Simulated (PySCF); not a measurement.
Homolysis of butyramide, bond by bond

System: butyramide, `CCCC(N)=O` (C4H9NO). Atom numbers as in the mapped SMILES `[CH3:1][CH2:2][CH2:3][C:4]([NH2:5])=[O:6]`.

Computed at M06-2X/def2-TZVP // PBE0-D3(BJ)/def2-SVP with PySCF (density fitting, grid level 3). Zero-point and thermal terms (298.15 K, 1 bar) come from unscaled GFN2-xTB harmonic frequencies, with soft modes damped to free rotors in the entropy. These were taken at the GFN2-xTB minima.

```jsonl
{"bond": "C2–C3", "r / Å": "1.518", "radicals": "[CH2]C + [CH2]C(N)=O", "BDE(298 K) / kJ/mol": "355", "BDFE / kJ/mol": "294", "D₀ / kJ/mol": "348", "Dₑ / kJ/mol": "382"}
{"bond": "C3–C4", "r / Å": "1.520", "radicals": "[CH2]CC + N[C]=O", "BDE(298 K) / kJ/mol": "366", "BDFE / kJ/mol": "307", "D₀ / kJ/mol": "361", "Dₑ / kJ/mol": "386"}
{"bond": "C1–C2", "r / Å": "1.520", "radicals": "CH3• + [CH2]CC(N)=O", "BDE(298 K) / kJ/mol": "379", "BDFE / kJ/mol": "324", "D₀ / kJ/mol": "371", "Dₑ / kJ/mol": "408"}
{"bond": "C3–H", "r / Å": "1.105", "radicals": "CC[CH]C(N)=O + H•", "BDE(298 K) / kJ/mol": "387", "BDFE / kJ/mol": "350", "D₀ / kJ/mol": "380", "Dₑ / kJ/mol": "418"}
{"bond": "C2–H", "r / Å": "1.101", "radicals": "C[CH]CC(N)=O + H•", "BDE(298 K) / kJ/mol": "406", "BDFE / kJ/mol": "366", "D₀ / kJ/mol": "398", "Dₑ / kJ/mol": "440"}
{"bond": "C1–H", "r / Å": "1.102", "radicals": "[CH2]CCC(N)=O + H•", "BDE(298 K) / kJ/mol": "417", "BDFE / kJ/mol": "379", "D₀ / kJ/mol": "410", "Dₑ / kJ/mol": "452"}
{"bond": "C4–N5", "r / Å": "1.361", "radicals": "CCC[C]=O + NH2•", "BDE(298 K) / kJ/mol": "425", "BDFE / kJ/mol": "374", "D₀ / kJ/mol": "419", "Dₑ / kJ/mol": "445"}
{"bond": "N5–H", "r / Å": "1.009", "radicals": "CCCC([NH])=O + H•", "BDE(298 K) / kJ/mol": "480", "BDFE / kJ/mol": "446", "D₀ / kJ/mol": "475", "Dₑ / kJ/mol": "507"}
```

Homolysis to relaxed radicals in the gas phase; the table need not hold every single bond outside rings.

Weakest of these: C2–C3 (355 kJ/mol); strongest: N5–H (480 kJ/mol).

Known limits: the order of C1–C2 and C3–H, of C1–H and C4–N5 is undecided: the gaps lie inside the method's error (some 10 kJ/mol, one structure a species); radicals beside a multiple bond are drawn in one resonance form, and their spin spreads.

Hardware: 1 thread of Arm Neoverse V2, shared with other jobs. Command: `OMP_NUM_THREADS=1 python redox_run.py task.json out`. Structures, frequencies and single points: 14 min.
